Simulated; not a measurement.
One group Y is varied and pulled off as a radical: football cage [(HSn)11(YSn)O14(OH)6]2+, six-coordinate site. Isolated molecules, 0 K electronic values unless said otherwise. Each species was relaxed from one start; no search for lower structures was made at this level. In the def2 sets, heavy atoms carry core potentials. Quantity: electronic energy of homolysis of the metal–ligand bond (relaxed doublet parts, no counterpoise, zero-point or spin–orbit term). Level 1: PBE-D3(BJ)/def2-SVP. Level 2: CAM-B3LYP-D3(BJ)/def2-SVP // PBE-D3(BJ)/def2-SVP. In def2-SVP the basis set superposition error makes bonds too strong.

```
case                                                                              level 1 (kcal/mol)  level 2 (kcal/mol)
--------------------------------------------------------------------------------  ------------------  ------------------
tert-butyl: football cage [(HSn)11(tert-butylSn)O14(OH)6]2+, six-coordinate site                63.3                66.0
benzyl: football cage [(HSn)11(benzylSn)O14(OH)6]2+, six-coordinate site                        63.4                66.9
isopropyl: football cage [(HSn)11(isopropylSn)O14(OH)6]2+, six-coordinate site                  65.5            withheld
n-butyl: football cage [(HSn)11(n-butylSn)O14(OH)6]2+, six-coordinate site                      69.2                71.5
methyl: football cage [(HSn)11(methylSn)O14(OH)6]2+, six-coordinate site                        70.9                74.2
vinyl: football cage [(HSn)11(vinylSn)O14(OH)6]2+, six-coordinate site                          75.9                80.1
```

### Question
Fit level 2 = a + b·x to the 5 complete rows by least squares, with x = level 1 in kcal/mol. Give a, b and the rms residual, and predict the withheld value.

### Answer
Means of the 5 rows: x̄ = 68.54, ȳ = 71.74 kcal/mol. Σ(x − x̄)² = 114.05 and Σ(x − x̄)(y − ȳ) = 122.13, so b = 1.071 and a = ȳ − b·x̄ = -1.67 kcal/mol. The rms residual is 0.56 kcal/mol. At x = 65.5 the line gives 68.5 kcal/mol. The run for isopropyl: football cage [(HSn)11(isopropylSn)O14(OH)6]2+, six-coordinate site gave 67.7 kcal/mol, so the line is off by 0.8 kcal/mol, within twice the rms residual.

Codes: unnamed code.
